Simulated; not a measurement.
Input file for the program: R-r2SCAN/def2-TZVPPD on CH4O (SMILES CO) with ghost functions, monomers drawn apart or pushed together. Files ending in .json are basis or fitting sets from the Basis Set Exchange.

Input:
```yaml
crystal:
  periodic: [false, false, false]
  atoms:
    - {symbol: C, position_ang: [0.48432757, 0.24327887, -0.27983338]}
    - {symbol: O, position_ang: [-0.51380241, -0.51807701, 0.38321416]}
    - {symbol: H, position_ang: [0.75164376, 1.14700212, 0.27856529]}
    - {symbol: H, position_ang: [0.06813634, 0.54281199, -1.24073835]}
    - {symbol: H, position_ang: [1.39336548, -0.34016136, -0.46387932]}
    - {symbol: H, position_ang: [-0.17449668, -0.79623419, 1.23979806]}
basis:
  gaussian:
    orbitals: def2-TZVPPD.json
    ghost_atoms:
      - {symbol: C, position_ang: [-0.29342068, -1.19656848, 5.99344971]}
      - {symbol: C, position_ang: [-0.01461893, 0.16864773, 6.61692069]}
      - {symbol: C, position_ang: [0.34584431, 1.23046128, 5.58111368]}
      - {symbol: H, position_ang: [-0.52531687, -1.94758244, 6.75048340]}
      - {symbol: H, position_ang: [-1.14492126, -1.14957914, 5.30943642]}
      - {symbol: H, position_ang: [0.57606470, -1.55812443, 5.43517683]}
      - {symbol: H, position_ang: [0.79768463, 0.07742168, 7.34370936]}
      - {symbol: H, position_ang: [-0.89360081, 0.49379640, 7.18063019]}
      - {symbol: H, position_ang: [0.52728014, 2.20015903, 6.04780767]}
      - {symbol: H, position_ang: [1.25285223, 0.95328967, 5.03647033]}
      - {symbol: H, position_ang: [-0.45581751, 1.35545248, 4.84960760]}
hamiltonian:
  xc: {name: r2SCAN}
scf: {lower_state_search: off}
```

Q: Give the final energy of this run.

A: -115.7074 hartree.

Q: How many basis functions does it have, and what does it roughly cost on one machine?

A: 392 functions; about 10 core-seconds (a rough figure).
